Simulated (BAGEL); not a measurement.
# HF/cc-pVTZ (density fitting with qzvpp-jkfit) run of MgHOF (SMILES [OH][Mg][F])

Aim: the vertical ionisation energy of MgHOF at HF/cc-pVTZ (density fitting with qzvpp-jkfit), from 2 runs. 

The calculation is run with BAGEL 1.2.2.

### Step 1. The system as given

MgHOF: 4 atoms, total charge 0, spin state singlet. SMILES: `[OH][Mg][F]`. The shape is that of a PBE0-D4/def2-TZVP optimisation.

Bond lengths: O1–Mg2 1.754 Å, Mg2–F3 1.751 Å, O1–H4 0.947 Å. Angles: O1–Mg2–F3 178.3°, Mg2–O1–H4 165.3°.

### Step 2. A single-point energy at HF/cc-pVTZ (density fitting with qzvpp-jkfit)

The input, input.json:

```json
{ "bagel" : [

{
  "title" : "molecule",
  "basis" : "cc-pvtz.json",
  "df_basis" : "qzvpp-jkfit",
  "angstrom" : true,
  "geometry" : [
    { "atom" : "O", "xyz" : [   -0.021800,    1.049600,   -0.217900 ] },
    { "atom" : "Mg", "xyz" : [   -0.028900,   -0.677200,    0.087200 ] },
    { "atom" : "F", "xyz" : [   -0.080700,   -2.405100,    0.364900 ] },
    { "atom" : "H", "xyz" : [    0.186900,    1.972400,   -0.254500 ] }
  ]
},
{ "title" : "hf" },
{ "title" : "print", "file" : "orbitals.molden", "orbitals" : true }

]}
```

The basis set cc-pVTZ is read from a file made from the Basis Set Exchange's data (not shown).

Run with:

```
$ BAGEL_NUM_THREADS=1 BAGEL input.json > input.out
```

Standard output:

```text
* using 1 threads per process

  ===============================================================
  ===============================================================

  *** Geometry ***

  { "atom" : "O", "xyz" : [     -0.041196,      1.983457,     -0.411771 ] },
  { "atom" : "Mg", "xyz" : [     -0.054613,     -1.279723,      0.164784 ] },
  { "atom" : "F", "xyz" : [     -0.152501,     -4.544980,      0.689561 ] },
  { "atom" : "H", "xyz" : [      0.353190,      3.727296,     -0.480935 ] },

  Number of auxiliary basis functions:      284

  Since a DF basis is specified, we compute 2- and 3-index integrals:
    o Being stored without compression. Storage requirement is 0.027 GB

  Number of basis functions:      108
  Number of electrons      :       30

    * METHOD: MOLECULE                             0.11

  *** RHF ***

  === Nuclear Repulsion ===
    80.4015546537

      * DIIS with orbital gradients will be used.

  === RHF iteration (cc-pvtz.json) ===
      0       -374.26099633          0.02878667           0.04
      1       -374.44682392          0.02339382           0.03
      2       -374.67572370          0.00082410           0.03
      3       -374.67612154          0.00023593           0.03
      4       -374.67615170          0.00009003           0.03
      5       -374.67615615          0.00001843           0.03
      6       -374.67615642          0.00000492           0.03
      7       -374.67615644          0.00000114           0.03
      8       -374.67615644          0.00000032           0.03
      9       -374.67615644          0.00000007           0.03
     10       -374.67615644          0.00000002           0.03
     11       -374.67615644          0.00000001           0.03
    * SCF iteration converged.

    * Permanent dipole moment:
           (   -0.183620,    -0.801011,     0.030230) a.u.

    * METHOD: HF                                   0.52

    * METHOD: PRINT                                0.04

  ===============================================================
```

Wall time 0.93 s (1 thread of AMD EPYC 7B13 (Zen 3), shared host); peak memory 0.087 GiB.

### Step 3. The doublet cation at the same level

Changes to input.json since step 2:

```diff
@@ -6,3 +6,3 @@
   "df_basis" : "qzvpp-jkfit",
-  "angstrom" : true,
+  "angstrom" : "true",
   "geometry" : [
@@ -14,4 +14,4 @@
 },
-{ "title" : "hf" },
-{ "title" : "print", "file" : "orbitals.molden", "orbitals" : true }
+{ "title" : "uhf", "charge" : 1, "nopen" : 1 },
+{ "title" : "print", "file" : "orbitals.molden", "orbitals" : "true" }
```

The basis set cc-pVTZ is read from a file made from the Basis Set Exchange's data (not shown).

Run with:

```
$ BAGEL_NUM_THREADS=1 BAGEL input.json > input.out
```

Standard output:

```text
* using 1 threads per process

  ===============================================================
  ===============================================================

  *** Geometry ***

  { "atom" : "O", "xyz" : [     -0.041196,      1.983457,     -0.411771 ] },
  { "atom" : "Mg", "xyz" : [     -0.054613,     -1.279723,      0.164784 ] },
  { "atom" : "F", "xyz" : [     -0.152501,     -4.544980,      0.689561 ] },
  { "atom" : "H", "xyz" : [      0.353190,      3.727296,     -0.480935 ] },

  Number of auxiliary basis functions:      284

  Since a DF basis is specified, we compute 2- and 3-index integrals:
    o Being stored without compression. Storage requirement is 0.027 GB

  Number of basis functions:      108
  Number of electrons      :       30

    * METHOD: MOLECULE                             0.11

  *** Open-shell HF ***

  === Nuclear Repulsion ===
    80.4015546537

      * DIIS with orbital gradients will be used.

  === UHF iteration (cc-pvtz.json) ===
      0       -374.09072717          0.03867320           0.07
      1       -374.20341206          0.03072428           0.07
      2       -374.26705023          0.01952857           0.07
      3       -374.32775355          0.00096468           0.07
      4       -374.32796772          0.00026826           0.07
      5       -374.32799594          0.00008827           0.07
      6       -374.32800415          0.00001950           0.07
      7       -374.32800635          0.00000542           0.07
      8       -374.32800676          0.00000140           0.07
      9       -374.32800682          0.00000054           0.07
     10       -374.32800684          0.00000016           0.07
     11       -374.32800684          0.00000007           0.07
     12       -374.32800684          0.00000003           0.07
     13       -374.32800684          0.00000001           0.07
    * SCF iteration converged.

    * S^2 (UHF) is 0.7559

    * Permanent dipole moment:
           (   -0.271034,    -3.737165,     0.502505) a.u.

    * METHOD: UHF                                  1.06

    * METHOD: PRINT                                0.04

  ===============================================================
```

Wall time 1.5 s (1 thread of AMD EPYC 7B13 (Zen 3), shared host); peak memory 0.087 GiB.

### Step 4. Results

Level: HF/cc-pVTZ (density fitting with qzvpp-jkfit).

| quantity | value |
| --- | --- |
| singlet MgHOF: total energy | -374.67616 Eh |
| singlet MgHOF: dipole moment | 2.09 D |
| singlet MgHOF: HOMO energy | -12.38 eV |
| singlet MgHOF: LUMO energy | 0.81 eV |
| singlet MgHOF: HOMO–LUMO gap | 13.20 eV |
| doublet cation: total energy | -374.32801 Eh |
| doublet cation: ⟨S²⟩ | 0.756 |
| vertical ionisation energy (to the doublet cation) | 9.474 eV |

Removing an electron at fixed nuclei costs 9.47 eV (218 kcal/mol). The negative HOMO energy of the first species, 12.38 eV, lies 2.91 eV above that difference.
